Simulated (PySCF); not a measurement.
# SiH₂F₂: core binding energies at several levels of theory, part 2 of 2

PySCF 2.14.0. Atoms count from 0. Earlier steps stand in the parts before.

**8. Core holes by ΔSCF: SCAN, X2C**

What the job is given:

```
{"job": {"kind": "xps", "basis": "pcX-1"}, "charge": 0, "multiplicity": 1}
F     -1.283127    -1.053623    -0.140963
Si    -0.018013    -0.059867    -0.044639
F      1.315712    -0.953497    -0.181191
H     -0.019196     0.578263     1.290811
H     -0.073666     0.884917    -1.183038
```

With the program's defaults for keys left out, this is: delta-SCF UKS SCAN, pcX-1 on the ionised atom, pcseg-1 elsewhere, spin-free X2C.

Output:

```text
ground state, core basis on atom 0 (F), 66 functions
  cycle   1  E = -491.02528879  |g| = 7.60e-01
  cycle   2  E = -490.80815643  |g| = 1.43e+00
  cycle   3  E = -491.11070015  |g| = 3.78e-02
  cycle   4  E = -491.11100601  |g| = 1.77e-02
  cycle   5  E = -491.11103521  |g| = 1.18e-02
  cycle   6  E = -491.11105558  |g| = 3.09e-03
  cycle   7  E = -491.11105665  |g| = 3.24e-04
  E(ground) = -491.13411852 Eh
hole in F 1s of atom 0
  cycle   1  E = -464.76316315  |g| = 2.57e+00
  cycle   2  E = -464.77996561  |g| = 2.04e+00
  cycle   3  E = -465.59658671  |g| = 3.17e-01
  cycle   4  E = -465.59595418  |g| = 2.93e-01
  cycle   5  E = -465.62378008  |g| = 2.71e-02
  cycle   6  E = -465.62403169  |g| = 3.85e-03
  cycle   7  E = -465.62403801  |g| = 8.63e-04
  cycle   8  E = -465.62403904  |g| = 2.62e-04
  E(ion) = -465.65304272 Eh   <S^2> = 0.7560   hole on atom = 1.000   binding energy = 693.375 eV
ground state, core basis on atom 1 (Si), 78 functions
  cycle   1  E = -491.21516925  |g| = 1.90e-01
  cycle   2  E = -491.21488735  |g| = 7.35e-02
  cycle   3  E = -491.21459737  |g| = 7.86e-02
  cycle   4  E = -491.21554910  |g| = 1.10e-02
  cycle   5  E = -491.21556000  |g| = 8.08e-04
  cycle   6  E = -491.21556162  |g| = 3.47e-04
  E(ground) = -491.19408171 Eh
hole in Si 1s of atom 1
  cycle   1  E = -422.20326662  |g| = 4.34e+00
  cycle   2  E = -422.53518244  |g| = 2.03e+00
  cycle   3  E = -422.87539746  |g| = 9.70e-01
  cycle   4  E = -423.18048094  |g| = 3.59e-01
  cycle   5  E = -423.21829867  |g| = 5.22e-02
  cycle   6  E = -423.21961134  |g| = 1.12e-02
  cycle   7  E = -423.21966562  |g| = 1.78e-03
  cycle   8  E = -423.21966662  |g| = 4.09e-04
  E(ion) = -423.20879337 Eh   <S^2> = 0.7520   hole on atom = 1.000   binding energy = 1849.974 eV
hole in Si 2p of atom 1
  cycle   1  E = -486.86849863  |g| = 1.22e+00
  cycle   2  E = -486.87162810  |g| = 1.01e+00
  cycle   3  E = -487.08667456  |g| = 4.60e-01
  cycle   4  E = -487.15639329  |g| = 7.54e-02
  cycle   5  E = -487.15805620  |g| = 1.72e-02
  cycle   6  E = -487.15819539  |g| = 3.09e-03
  cycle   7  E = -487.15819742  |g| = 2.41e-03
  cycle   8  E = -487.15819916  |g| = 3.64e-04
  E(ion) = -487.14914746 Eh   <S^2> = 0.7519   hole on atom = 1.003   binding energy = 110.068 eV
  2p3/2 = 109.928 eV   2p1/2 = 110.557 eV
```

Run time: 3.1 s. Hardware: 1 thread of Arm Neoverse V1, shared host; peak memory 0.35 GiB.

Binding energies by hole, beside the orbital energy of the ground state; the difference holds orbital relaxation and, for a density functional, its self-interaction error:

```csv
hole,stands for,environment,ΔSCF (eV; 2p as the shell's mean),−ε (eV),⟨S²⟩
F1s on F0,"F0, F2",fluorine bonded to Si,693.38,666.4,0.756
Si1s on Si1,Si1,"silicon bonded to 2 F, 2 H",1849.97,1795.7,0.752
Si2p on Si1,Si1,"silicon bonded to 2 F, 2 H",110.14,98.4,0.752
```

Each hole run stands for the others of its class of like atoms.

With the spin-orbit splitting: Si1 2p3/2 109.93, 2p1/2 110.56 eV. The table gives each 2p level as the mean over the whole 2p shell (two parts 2p3/2, one part 2p1/2), which differs a little from the single hole in the log.

**9. X-ray photoelectron lines: SCAN, X2C**

The job, as its differences from that of step 8:

```diff
@@ -1,2 +1,2 @@
-{"job": {"kind": "xps", "basis": "pcX-1"}, "charge": 0, "multiplicity": 1}
+{"job": {"kind": "xps", "basis": "def2-TZVP"}, "charge": 0, "multiplicity": 1}
 F     -1.283127    -1.053623    -0.140963
```

With the program's defaults for keys left out, this is: delta-SCF UKS SCAN, def2-TZVP on the ionised atom, pcseg-1 elsewhere, spin-free X2C.

Output:

```text
ground state, core basis on atom 0 (F), 73 functions
  cycle   1  E = -491.08862167  |g| = 7.52e-01
  cycle   2  E = -490.85020986  |g| = 1.47e+00
  cycle   3  E = -491.17472787  |g| = 4.52e-02
  cycle   4  E = -491.17494017  |g| = 4.16e-02
  cycle   5  E = -491.17519471  |g| = 8.23e-03
  cycle   6  E = -491.17520571  |g| = 1.62e-03
  cycle   7  E = -491.17520698  |g| = 3.02e-04
  E(ground) = -491.19732116 Eh
hole in F 1s of atom 0
  cycle   1  E = -464.81488795  |g| = 2.46e+00
  cycle   2  E = -464.86826411  |g| = 1.80e+00
  cycle   3  E = -465.63029415  |g| = 3.52e-01
  cycle   4  E = -465.63976607  |g| = 2.88e-01
  cycle   5  E = -465.66653451  |g| = 3.19e-02
  cycle   6  E = -465.66688113  |g| = 2.74e-03
  cycle   7  E = -465.66688365  |g| = 9.16e-04
  cycle   8  E = -465.66688484  |g| = 2.20e-04
  E(ion) = -465.69569877 Eh   <S^2> = 0.7558   hole on atom = 1.000   binding energy = 693.934 eV
ground state, core basis on atom 1 (Si), 75 functions
  cycle   1  E = -491.17296221  |g| = 1.47e-01
  cycle   2  E = -491.16676106  |g| = 2.45e-01
  cycle   3  E = -491.17610135  |g| = 1.57e-02
  cycle   4  E = -491.17613472  |g| = 2.16e-03
  cycle   5  E = -491.17613480  |g| = 1.91e-03
  cycle   6  E = -491.17613382  |g| = 2.35e-04
  E(ground) = -491.15528458 Eh
hole in Si 1s of atom 1
  cycle   1  E = -422.14661784  |g| = 2.94e+00
  cycle   2  E = -422.41262686  |g| = 1.64e+00
  cycle   3  E = -422.73587437  |g| = 9.12e-01
  cycle   4  E = -423.03155768  |g| = 1.88e-01
  cycle   5  E = -423.04218428  |g| = 3.99e-02
  cycle   6  E = -423.04302883  |g| = 8.09e-03
  cycle   7  E = -423.04305139  |g| = 2.42e-03
  cycle   8  E = -423.04305282  |g| = 1.75e-03
  cycle   9  E = -423.04305413  |g| = 2.52e-04
  E(ion) = -423.03270475 Eh   <S^2> = 0.7517   hole on atom = 1.000   binding energy = 1853.710 eV
hole in Si 2p of atom 1
  cycle   1  E = -486.83115967  |g| = 1.17e+00
  cycle   2  E = -486.82083808  |g| = 9.66e-01
  cycle   3  E = -487.03003838  |g| = 5.06e-01
  cycle   4  E = -487.11534671  |g| = 6.59e-02
  cycle   5  E = -487.11678958  |g| = 1.57e-02
  cycle   6  E = -487.11690249  |g| = 3.78e-03
  cycle   7  E = -487.11690445  |g| = 3.24e-03
  cycle   8  E = -487.11690780  |g| = 4.70e-04
  E(ion) = -487.10966890 Eh   <S^2> = 0.7518   hole on atom = 1.003   binding energy = 110.087 eV
  2p3/2 = 109.946 eV   2p1/2 = 110.565 eV
```

Wall time 3.6 s (1 thread of Arm Neoverse V1, shared host); peak memory 0.35 GiB.

Binding energies by hole, beside the orbital energy of the ground state; the difference holds orbital relaxation and, for a density functional, its self-interaction error:

```csv
hole,stands for,environment,ΔSCF (eV; 2p as the shell's mean),−ε (eV),⟨S²⟩
F1s on F0,"F0, F2",fluorine bonded to Si,693.93,666.9,0.756
Si1s on Si1,Si1,"silicon bonded to 2 F, 2 H",1853.71,1796.6,0.752
Si2p on Si1,Si1,"silicon bonded to 2 F, 2 H",110.15,98.4,0.752
```

Each hole run stands for the others of its class of like atoms.

With the spin-orbit splitting: Si1 2p3/2 109.95, 2p1/2 110.56 eV. The table gives each 2p level as the mean over the whole 2p shell (two parts 2p3/2, one part 2p1/2), which differs a little from the single hole in the log.

**10. Core-electron binding energies: SCAN, non-relativistic**

The job, as its differences from that of step 9:

```diff
@@ -1,2 +1,2 @@
-{"job": {"kind": "xps", "basis": "def2-TZVP"}, "charge": 0, "multiplicity": 1}
+{"job": {"kind": "xps", "x2c": false}, "charge": 0, "multiplicity": 1}
 F     -1.283127    -1.053623    -0.140963
```

Method: delta-SCF UKS SCAN, pcX-2 on the ionised atom, pcseg-1 elsewhere, non-relativistic.

Output:

```text
ground state, core basis on atom 0 (F), 87 functions
  cycle   1  E = -490.37517150  |g| = 7.51e-01
  cycle   2  E = -490.14493949  |g| = 1.46e+00
  cycle   3  E = -490.45957809  |g| = 4.69e-02
  cycle   4  E = -490.45978216  |g| = 4.29e-02
  cycle   5  E = -490.46003261  |g| = 1.06e-02
  cycle   6  E = -490.46005035  |g| = 2.46e-03
  cycle   7  E = -490.46005300  |g| = 3.77e-04
  E(ground) = -490.48254427 Eh
hole in F 1s of atom 0
  cycle   1  E = -464.12590139  |g| = 2.57e+00
  cycle   2  E = -464.15113067  |g| = 2.08e+00
  cycle   3  E = -464.97909984  |g| = 3.08e-01
  cycle   4  E = -464.97597323  |g| = 2.90e-01
  cycle   5  E = -465.00312894  |g| = 2.92e-02
  cycle   6  E = -465.00341411  |g| = 5.31e-03
  cycle   7  E = -465.00342529  |g| = 1.01e-03
  cycle   8  E = -465.00342648  |g| = 3.48e-04
  E(ion) = -465.03259593 Eh   <S^2> = 0.7565   hole on atom = 1.000   binding energy = 692.528 eV
ground state, core basis on atom 1 (Si), 98 functions
  cycle   1  E = -490.46988564  |g| = 1.09e-01
  cycle   2  E = -490.46681269  |g| = 1.77e-01
  cycle   3  E = -490.47166912  |g| = 1.19e-02
  cycle   4  E = -490.47168977  |g| = 3.76e-03
  cycle   5  E = -490.47169091  |g| = 2.01e-03
  cycle   6  E = -490.47169147  |g| = 2.78e-04
  E(ground) = -490.45152301 Eh
hole in Si 1s of atom 1
  cycle   1  E = -421.63293763  |g| = 4.32e+00
  cycle   2  E = -421.91616933  |g| = 2.07e+00
  cycle   3  E = -422.26521698  |g| = 1.02e+00
  cycle   4  E = -422.60423299  |g| = 3.66e-01
  cycle   5  E = -422.64286187  |g| = 5.74e-02
  cycle   6  E = -422.64435040  |g| = 1.31e-02
  cycle   7  E = -422.64441835  |g| = 3.10e-03
  cycle   8  E = -422.64441931  |g| = 2.99e-03
  cycle   9  E = -422.64442230  |g| = 5.11e-04
  cycle  10  E = -422.64442221  |g| = 1.10e-04
  E(ion) = -422.63350989 Eh   <S^2> = 0.7521   hole on atom = 1.000   binding energy = 1845.422 eV
hole in Si 2p of atom 1
  cycle   1  E = -486.13282060  |g| = 1.22e+00
  cycle   2  E = -486.11201878  |g| = 1.05e+00
  cycle   3  E = -486.34609971  |g| = 4.83e-01
  cycle   4  E = -486.42179620  |g| = 8.15e-02
  cycle   5  E = -486.42364830  |g| = 1.87e-02
  cycle   6  E = -486.42380469  |g| = 4.47e-03
  cycle   7  E = -486.42380676  |g| = 4.00e-03
  cycle   8  E = -486.42381243  |g| = 5.33e-04
  cycle   9  E = -486.42381308  |g| = 8.69e-05
  E(ion) = -486.41610322 Eh   <S^2> = 0.7519   hole on atom = 1.003   binding energy = 109.809 eV
  2p3/2 = 109.662 eV   2p1/2 = 110.285 eV
```

Run time: 4.1 s. Hardware: 1 thread of Arm Neoverse V1, shared host; peak memory 0.35 GiB.

The holes in one table. −ε is the ground-state orbital energy:

```csv
hole,stands for,environment,ΔSCF (eV; 2p as the shell's mean),−ε (eV),⟨S²⟩
F1s on F0,"F0, F2",fluorine bonded to Si,692.53,666.2,0.756
Si1s on Si1,Si1,"silicon bonded to 2 F, 2 H",1845.42,1791.4,0.752
Si2p on Si1,Si1,"silicon bonded to 2 F, 2 H",109.87,98.2,0.752
```

Each hole run stands for the others of its class of like atoms.

With the spin-orbit splitting: Si1 2p3/2 109.66, 2p1/2 110.29 eV. The table gives each 2p level as the mean over the whole 2p shell (two parts 2p3/2, one part 2p1/2), which differs a little from the single hole in the log.

**11. Outcome**

The summary covers parts 1 to 2.

```
                                           quantity                  value
                                        point group                    C2v
               rotational constants (main isotopes)  23.77, 7.50, 6.13 GHz
                   F1s binding energies, SCAN/pcX-2           F0 693.17 eV
                  Si1s binding energies, SCAN/pcX-2         Si1 1849.77 eV
                  Si2p binding energies, SCAN/pcX-2          Si1 109.82 eV
                  F1s binding energies, B3LYP/pcX-2           F0 692.87 eV
                 Si1s binding energies, B3LYP/pcX-2         Si1 1848.48 eV
                 Si2p binding energies, B3LYP/pcX-2          Si1 109.85 eV
                   F1s binding energies, PBE0/pcX-2           F0 692.24 eV
                  Si1s binding energies, PBE0/pcX-2         Si1 1847.60 eV
                  Si2p binding energies, PBE0/pcX-2          Si1 109.49 eV
                    F1s binding energies, PBE/pcX-2           F0 691.96 eV
                   Si1s binding energies, PBE/pcX-2         Si1 1846.27 eV
                   Si2p binding energies, PBE/pcX-2          Si1 109.01 eV
                     F1s binding energies, HF/pcX-2           F0 692.40 eV
                    Si1s binding energies, HF/pcX-2         Si1 1851.06 eV
                    Si2p binding energies, HF/pcX-2          Si1 109.61 eV
                   F1s binding energies, SCAN/pcX-1           F0 693.38 eV
                  Si1s binding energies, SCAN/pcX-1         Si1 1849.97 eV
                  Si2p binding energies, SCAN/pcX-1          Si1 110.14 eV
               F1s binding energies, SCAN/def2-TZVP           F0 693.93 eV
              Si1s binding energies, SCAN/def2-TZVP         Si1 1853.71 eV
              Si2p binding energies, SCAN/def2-TZVP          Si1 110.15 eV
 F1s binding energies, SCAN/pcX-2, non-relativistic           F0 692.53 eV
Si1s binding energies, SCAN/pcX-2, non-relativistic         Si1 1845.42 eV
Si2p binding energies, SCAN/pcX-2, non-relativistic          Si1 109.87 eV
```

In words: Relaxing lowered the energy by 0.122 eV in 4 steps; the close pair that moved most is Si1–H3, from 1.444 to 1.480 Å.
